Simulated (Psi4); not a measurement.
# A workflow on [N2H5]+ (SMILES N[NH3+])

We compute a structure relaxation (singlet [N2H5]+, PBEh-3c/def2-mSVP), then a single-point energy (doublet [N2H5]2+, UPBEh-3c/def2-mSVP), then a geometry optimisation (doublet [N2H5]2+, UPBEh-3c/def2-mSVP), then a single-point energy (singlet [N2H5]+, PBEh-3c/def2-mSVP) of H5N2. 

The results are computed with Psi4 1.11.

### Step 1. The molecule

The species is [N2H5]+ (7 atoms), meant as a singlet with charge +1. SMILES: `N[NH3+]`. The shape is that of a GFN2-xTB optimisation. The run starts from this shape.

Bond lengths: N1–N2 1.428 Å, N1–H3 1.016 Å, N1–H4 1.016 Å, N2–H5 1.036 Å, N2–H6 1.036 Å, N2–H7 1.042 Å. Angles: N1–N2–H5 108.0°, N1–N2–H6 108.0°, N1–N2–H7 116.6°, N2–N1–H3 112.3°, N2–N1–H4 112.3°, H5–N2–H6 106.9°, H5–N2–H7 108.4°, H6–N2–H7 108.4°, H3–N1–H4 109.8°.

### Step 2. A geometry optimisation at PBEh-3c/def2-mSVP (density fitting) (run 1)

Contents of input.dat:

```
memory 1600 MB

molecule {
  1 1
  N     -0.438190    -0.751510     0.037660
  N      0.122150     0.559720    -0.036280
  H     -0.219510    -1.215240     0.914850
  H     -0.152390    -1.337080    -0.741980
  H     -0.205920     0.998530    -0.915880
  H     -0.267800     1.119300     0.743960
  H      1.161650     0.626280    -0.002340
}


e = opt('pbeh-3c')
```

The run is started by

```
psi4 -i input.dat -o output.dat -n 1
```

output.dat:

```text
[...]
  Running in c1 symmetry.
[...]
  Nuclear repulsion =   47.739114343363319
[...]
  Multiplicity = 1
[...]
  Nalpha       = 9
  Nbeta        = 9
[...]
    Number of basis functions: 40
[...]
   @DF-RKS iter   1:  -111.89359929422305    5.38082e-02   9.85943e-03 DIIS/ADIIS
[...]
   @DF-RKS iter   7:  -111.96387032939229   -4.54747e-13   2.77968e-09 DIIS
[...]
    Orbital Energies [Eh]
    ---------------------
    Doubly Occupied:
       1A    -15.022132     2A    -14.903233     3A     -1.394044
       4A     -1.155472     5A     -0.912175     6A     -0.900501
       7A     -0.833659     8A     -0.758728     9A     -0.570993
[...]
  @DF-RKS Final Energy:  -111.96387032939229
   => Energetics <=
    Nuclear Repulsion Energy =             48.1395463902484124
    One-Electron Energy =                -240.9672124306232206
    Two-Electron Energy =                  89.8584540779392853
    DFT Exchange-Correlation Energy =      -9.0043579090766617
    Empirical Dispersion Energy =           0.0096995421199034
    VV10 Nonlocal Energy =                  0.0000000000000000
    Total Energy =                       -111.9638703293922930
[...]
  -Total Gradient:
     Atom            X                  Y                   Z
    ------   -----------------  -----------------  -----------------
       1        0.000069220482     0.000074765271    -0.000009788554
       2       -0.000068700803    -0.000127237687     0.000024097441
       3       -0.000003668472    -0.000002108037    -0.000011871632
       4       -0.000025632500    -0.000004571803     0.000005066272
       5        0.000001961884     0.000015302937    -0.000009815014
       6        0.000010660567     0.000026313301    -0.000009834566
       7        0.000010396006     0.000019377533     0.000011827549
[...]
```

The script printed:

```text
Optimizer: Optimization complete!
```

Run time: 29 s. Hardware: 1 thread of AMD EPYC 7R43 (Zen 3), shared host; peak memory 0.41 GiB.

Step by step:

```tsv
step	energy from the first frame kept (eV)	largest force (eV/Å)
0	0.0000	0.5350
1	-0.0282	0.3694
2	-0.0347	0.0580
3	-0.0350	0.0301
4	-0.0350	0.0075
```

After the run. Bond lengths: N1–N2 1.421 Å, N1–H3 1.013 Å, N1–H4 1.013 Å, N2–H5 1.024 Å, N2–H6 1.024 Å, N2–H7 1.029 Å. Angles: N1–N2–H5 108.5°, N1–N2–H6 108.5°, N1–N2–H7 117.0°, N2–N1–H3 109.0°, N2–N1–H4 109.0°, H5–N2–H6 105.9°, H5–N2–H7 108.2°, H6–N2–H7 108.2°, H3–N1–H4 109.5°.

### Step 3. Doublet [N2H5]2+: a single-point energy at UPBEh-3c/def2-mSVP (density fitting) (run 2)

Contents of h5n2.xyz:

```xyz
7
H5N2
N     -0.452669    -0.744716     0.037004
N      0.128549     0.549550    -0.035494
H     -0.177913    -1.180821     0.909014
H     -0.116525    -1.300827    -0.740060
H     -0.184596     0.998864    -0.900872
H     -0.248034     1.118667     0.728117
H      1.155369     0.602817     0.000601
```

Contents of calc.py:

```python
import psi4

psi4.set_memory(1600000000)
psi4.set_num_threads(1)
psi4.set_output_file('psi4.out', False)

with open('h5n2.xyz') as f:
    atoms = ''.join(f.readlines()[2:])
mol = psi4.geometry('2 2\n' + atoms + 'symmetry c1')

psi4.set_options({
    'reference': 'uks',
})

e = psi4.energy('pbeh-3c', molecule=mol)
print(f'total energy {e:.8f} hartree = {e * 27.211386:.5f} eV')
```

The run is started by

```
python calc.py
```

psi4.out:

```text
[...]
  Running in c1 symmetry.
[...]
  Nuclear repulsion =   48.139549600220057
[...]
  Multiplicity = 2
[...]
  Nalpha       = 9
  Nbeta        = 8
[...]
    Number of basis functions: 40
[...]
   @DF-UKS iter   1:  -111.28796519714180    7.03358e-01   5.28895e-03 DIIS/ADIIS
[...]
   @DF-UKS iter   9:  -111.31766410772424   -1.00752e-08   4.99970e-07 DIIS
[...]
   @S^2 Observed:                7.538423497E-01
[...]
  @DF-UKS Final Energy:  -111.31766410772424
   => Energetics <=
    Nuclear Repulsion Energy =             48.1395496002200574
    One-Electron Energy =                -234.2996917668589560
    Two-Electron Energy =                  83.6054352529823177
    DFT Exchange-Correlation Energy =      -8.7726567380550691
    Empirical Dispersion Energy =           0.0096995439874182
    VV10 Nonlocal Energy =                  0.0000000000000000
    Total Energy =                       -111.3176641077242408
[...]
 Multipole Moments:
 ------------------------------------------------------------------------------------
     Multipole            Electronic (a.u.)      Nuclear  (a.u.)        Total (a.u.)
 ------------------------------------------------------------------------------------
 L = 1.  Multiply by 2.5417464519 to convert [e a0] to [Debye]
 Dipole X            :         -0.4127522            0.9843044            0.5715522
 Dipole Y            :         -0.4834726            0.5774340            0.0939615
 Dipole Z            :          0.0199743           -0.0055430            0.0144313
 Magnitude           :                                                    0.5794039
[...]
```

Standard output:

```text
total energy -111.31766411 hartree = -3029.10793 eV
```

It took 15 s on 1 thread of AMD EPYC 7R43 (Zen 3), shared host; peak memory 0.38 GiB.

### Step 4. Doublet [N2H5]2+: a structure relaxation at UPBEh-3c/def2-mSVP (density fitting) (run 3)

Contents of input.dat:

```
memory 1600 mb

molecule mol {
  2 2
  N     -0.452669    -0.744716     0.037004
  N      0.128549     0.549550    -0.035494
  H     -0.177913    -1.180821     0.909014
  H     -0.116525    -1.300827    -0.740060
  H     -0.184596     0.998864    -0.900872
  H     -0.248034     1.118667     0.728117
  H      1.155369     0.602817     0.000601
  symmetry c1
}

set {
  reference uks
}

e_tot, wfn = optimize("pbeh-3c", return_wfn=True)
print_variables()
```

The run is started by

```
psi4 -i input.dat -o output.dat -n 1
```

output.dat:

```text
[...]
  Running in c1 symmetry.
[...]
  Nuclear repulsion =   48.139549600220057
[...]
  Multiplicity = 2
[...]
  Nalpha       = 9
  Nbeta        = 8
[...]
    Number of basis functions: 40
[...]
   @DF-UKS iter   1:  -111.28796519714180    7.03358e-01   5.28895e-03 ADIIS/DIIS
[...]
   @DF-UKS iter   8:  -111.34709610038007   -2.41585e-13   3.26167e-09 DIIS
[...]
   @S^2 Observed:                7.554234478E-01
[...]
  @DF-UKS Final Energy:  -111.34709610038007
   => Energetics <=
    Nuclear Repulsion Energy =             47.7480175627757717
    One-Electron Energy =                -233.8232175560800670
    Two-Electron Energy =                  83.4696122228852886
    DFT Exchange-Correlation Energy =      -8.7509560622229134
    Empirical Dispersion Energy =           0.0094477322618446
    VV10 Nonlocal Energy =                  0.0000000000000000
    Total Energy =                       -111.3470961003800710
[...]
  -Total Gradient:
     Atom            X                  Y                   Z
    ------   -----------------  -----------------  -----------------
       1       -0.000082461486    -0.000065889961     0.000001676384
       2        0.000025709926     0.000024571666    -0.000001193891
       3        0.000029927471     0.000033558652     0.000015007844
       4        0.000030952696     0.000031167680    -0.000017381890
       5       -0.000007386758    -0.000009006986    -0.000004496017
       6       -0.000007945852    -0.000008216480     0.000005403584
       7        0.000010936290    -0.000007913777     0.000001126110
[...]
```

The script printed:

```text
Optimizer: Optimization complete!
```

It took 70 s on 1 thread of AMD EPYC 7R43 (Zen 3), shared host; peak memory 0.41 GiB.

Step by step:

```tsv
step	energy from the first frame kept (eV)	largest force (eV/Å)
0	0.0000	4.1266
1	-0.5702	2.0658
2	-0.7365	1.0664
3	-0.7869	0.4688
4	-0.7977	0.1994
5	-0.8005	0.0839
6	-0.8009	0.0266
7	-0.8009	0.0054
```

After the run. Bond lengths: N1–N2 1.395 Å, N1–H3 1.042 Å, N1–H4 1.042 Å, N2–H5 1.045 Å, N2–H6 1.045 Å, N2–H7 1.054 Å. Angles: N1–N2–H5 111.3°, N1–N2–H6 111.3°, N1–N2–H7 110.0°, N2–N1–H3 119.6°, N2–N1–H4 119.6°, H5–N2–H6 108.9°, H5–N2–H7 107.6°, H6–N2–H7 107.6°, H3–N1–H4 120.8°.

### Step 5. A single-point energy at PBEh-3c/def2-mSVP (density fitting) (run 4)

Contents of calc.dat:

```
memory 1600 mb

molecule {
  1 1
  N
  N 1 r2
  H 1 r3 2 a3
  H 1 r4 3 a4 2 d4
  H 2 r5 1 a5 3 d5
  H 2 r6 5 a6 1 d6
  H 2 r7 5 a7 6 d7

  r2 = 1.39492
  r3 = 1.042317
  a3 = 119.55021
  r4 = 1.042317
  a4 = 120.84873
  d4 = 177.48792
  r5 = 1.045056
  a5 = 111.31575
  d5 = -152.17142
  r6 = 1.045079
  a6 = 108.9192
  d6 = -123.1034
  r7 = 1.053641
  a7 = 107.5601
  d7 = -116.28957
  units angstrom
  symmetry c1
}

set {
  reference rks
}

energy_value, wavefunction = energy("pbeh-3c", return_wfn=True)
print_variables()
```

The run is started by

```
psi4 calc.dat calc.out -n 1
```

calc.out:

```text
[...]
  Running in c1 symmetry.
[...]
  Nuclear repulsion =   47.748018610647961
[...]
  Multiplicity = 1
[...]
  Nalpha       = 9
  Nbeta        = 9
[...]
    Number of basis functions: 40
[...]
   @DF-RKS iter   1:  -111.88022067328035    6.13561e-02   1.00078e-02 DIIS/ADIIS
[...]
   @DF-RKS iter   7:  -111.95000575010350   -1.55393e-08   4.86097e-07 DIIS
[...]
    Orbital Energies [Eh]
    ---------------------
    Doubly Occupied:
       1A    -15.026734     2A    -14.885297     3A     -1.380198
       4A     -1.123125     5A     -0.904715     6A     -0.877183
       7A     -0.840941     8A     -0.752766     9A     -0.530712
[...]
  @DF-RKS Final Energy:  -111.95000575010350
   => Energetics <=
    Nuclear Repulsion Energy =             47.7480186106479607
    One-Electron Energy =                -240.4336974386320094
    Two-Electron Energy =                  89.7035020647406043
    DFT Exchange-Correlation Energy =      -8.9772767194001251
    Empirical Dispersion Energy =           0.0094477325400648
    VV10 Nonlocal Energy =                  0.0000000000000000
    Total Energy =                       -111.9500057501035002
[...]
 Multipole Moments:
 ------------------------------------------------------------------------------------
     Multipole            Electronic (a.u.)      Nuclear  (a.u.)        Total (a.u.)
 ------------------------------------------------------------------------------------
 L = 1.  Multiply by 2.5417464519 to convert [e a0] to [Debye]
 Dipole X            :          0.0354636           -0.0643575           -0.0288940
 Dipole Y            :         -0.0009277            0.0015471            0.0006194
 Dipole Z            :          0.2668423            0.6277407            0.8945830
 Magnitude           :                                                    0.8950497
[...]
```

Wall time 9.6 s (1 thread of AMD EPYC 7R43 (Zen 3), shared host); peak memory 0.37 GiB.

### Step 6. What came out

```
                                                                 quantity          value
                        run 1, PBEh-3c/def2-mSVP: total energy at the end  -111.96387 Eh
                                    run 1, PBEh-3c/def2-mSVP: HOMO energy      -15.54 eV
                                    run 1, PBEh-3c/def2-mSVP: LUMO energy       -3.85 eV
                                  run 1, PBEh-3c/def2-mSVP: HOMO–LUMO gap       11.69 eV
                                    doublet [N2H5]2+, run 2: total energy  -111.31766 Eh
              doublet [N2H5]2+, run 2: HOMO energy (highest over α and β)      -28.62 eV
               doublet [N2H5]2+, run 2: LUMO energy (lowest over α and β)      -19.47 eV
                                            doublet [N2H5]2+, run 2: ⟨S²⟩          0.754
                         doublet [N2H5]2+, run 3: total energy at the end  -111.34710 Eh
              doublet [N2H5]2+, run 3: HOMO energy (highest over α and β)      -27.19 eV
               doublet [N2H5]2+, run 3: LUMO energy (lowest over α and β)      -18.26 eV
                                            doublet [N2H5]2+, run 3: ⟨S²⟩          0.755
                                   run 4, PBEh-3c/def2-mSVP: total energy  -111.95001 Eh
                                    run 4, PBEh-3c/def2-mSVP: HOMO energy      -14.44 eV
                                    run 4, PBEh-3c/def2-mSVP: LUMO energy       -3.84 eV
                                  run 4, PBEh-3c/def2-mSVP: HOMO–LUMO gap       10.61 eV
adiabatic ionisation energy (to the doublet dication, no zero-point term)      16.783 eV
```

**Reading.** The adiabatic ionisation energy (to the doublet dication, no zero-point term) is 16.78 eV (387 kcal/mol). The optimisation (run 1, PBEh-3c/def2-mSVP) took 5 steps and changed the energy by -0.035 eV. The optimisation (doublet [N2H5]2+, run 3) took 8 steps and changed the energy by -0.801 eV.
